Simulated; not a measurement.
Ideal-gas functions of C2H3N3, SMILES `c1nc[nH]n1` at 400 K and 1 bar, from a frequency run at PBE0-D4/def2-TZVP.

Molar mass 69.07 g/mol, point group Cs (symmetry number 1), electronic degeneracy 1, moments of inertia 48.604, 50.547, 99.152 u Å². Harmonic wavenumbers (cm⁻¹, unscaled): 583, 691, 710, 866, 918, 969, 1003, 1106, 1162, 1214, 1288, 1347, 1417, 1490, 1576, 3269, 3274, 3679.

Use S(trans) = R[1.5 ln M + 2.5 ln T − 1.1517]; rotational temperatures θ = 24.2544 K / I; S(rot) = R[ln(√π/σ · √(T³/θAθBθC)) + 1.5]; for each mode x = 1.438777 ν̃/T, S = R[x/(eˣ − 1) − ln(1 − e⁻ˣ)] and H = RT x/(eˣ − 1); 1 cm⁻¹ = 0.0119627 kJ/mol; R = 8.31446 J/(mol·K).

Q: By hand: the entropy, in J/(mol·K).

A: Translation 167.8. Rotation: θ = 0.499, 0.4798, 0.2446 K, giving 103.8. Vibration, mode by mode: 3.53, 2.60, 2.46, 1.58, 1.36, 1.17, 1.06, 0.79, 0.67, 0.57, 0.46, 0.39, 0.31, 0.25, 0.19, 0.00, 0.00, 0.00, in all 17.4. Electronic 0.0. Sum 289.0 J/(mol·K).

Q: By hand: H − E and G − E in kJ/mol, counted from the electronic energy.

A: Zero-point energy ½ × 26562 × 0.0119627 = 158.9; thermal vibration 5.2; translation, rotation and pV give 4 RT = 13.3. H − E = 177.4 kJ/mol, and G − E = 177.4 − 400 × 289.0/1000 = 61.8 kJ/mol.

Vibration gives 6 % of the entropy.

Wall times of runs on this molecule (8 atoms): PBE0-D4/def2-TZVP relaxation, 11 s; PBE0-D4/def2-TZVP vibrational analysis, 61 s. They ran on 4 threads of Arm Neoverse V1. The hosts were shared, so the times are rough. The program was a development build.
